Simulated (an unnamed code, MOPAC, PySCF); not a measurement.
Complex: HF (SMILES F) (first 2 atoms) with CH4 (SMILES C); geometry from B3LYP-D3(BJ)/def2-TZVP, rigid monomers moved along the line of their centres of mass till H2···C3 is 2.06 Å.
(charge 0, multiplicity 1):
```xyz
7

F     -0.30931    -0.02403    -0.31729
H     -0.24904    -0.01130     0.60756
C     -0.06041    -0.03157     2.66257
H     -0.26368     0.98480     2.32277
H      0.01701    -0.02495     3.74823
H     -0.87527    -0.69731     2.37568
H      0.88250    -0.38777     2.24662
```

Counterpoise-corrected where a basis set is named; no monomer relaxation. Rows marked so take none.

Cores are frozen in the correlated methods. CBS(a, b) extrapolates the correlation energy as X⁻³ and adds the Hartree–Fock energy of set b. Rows in 3-21G, 6-31G*, STO-3G carry no dispersion term and start afresh at each structure (6-31G* with six Cartesian d functions). MP2/6-31G* freezes PySCF's default core. The state that PM3 reach isn't checked.

Codes used: unnamed code (Gaussian basis) for Hartree–Fock, density functionals and correlated methods; MOPAC for PM3 (differences of heats of formation); PySCF for 3-21G rows, 6-31G* rows, STO-3G rows, the dispersion terms. Values without a source in brackets are computed.

Other levels give for the interaction energy: PBE/def2-TZVPPD -1.39; B3LYP/def2-TZVPPD -0.46; B3LYP-D3(BJ)/def2-TZVPPD -1.31; wB97M-V/def2-TZVPPD -1.34; CCSD(T)/CBS(aug-cc-pVDZ, aug-cc-pVTZ) -1.32 kcal/mol.

Question: What do these common cheap choices give for the same quantity: PM3, HF/STO-3G (no counterpoise), HF/3-21G (no counterpoise), HF/6-31G*, HF/6-31G* (no counterpoise), B3LYP/6-31G*, M06-2X/6-31G* (no counterpoise), MP2/6-31G*?

Answer: PM3 -0.21; HF/STO-3G (no counterpoise) 4.06; HF/3-21G (no counterpoise) 0.26; HF/6-31G* 1.80; HF/6-31G* (no counterpoise) 0.98; B3LYP/6-31G* 0.24; M06-2X/6-31G* (no counterpoise) -1.46; MP2/6-31G* 1.10 kcal/mol. They span -1.46 to 4.06 kcal/mol.

The unnamed code is a quantum-chemistry and plane-wave program.
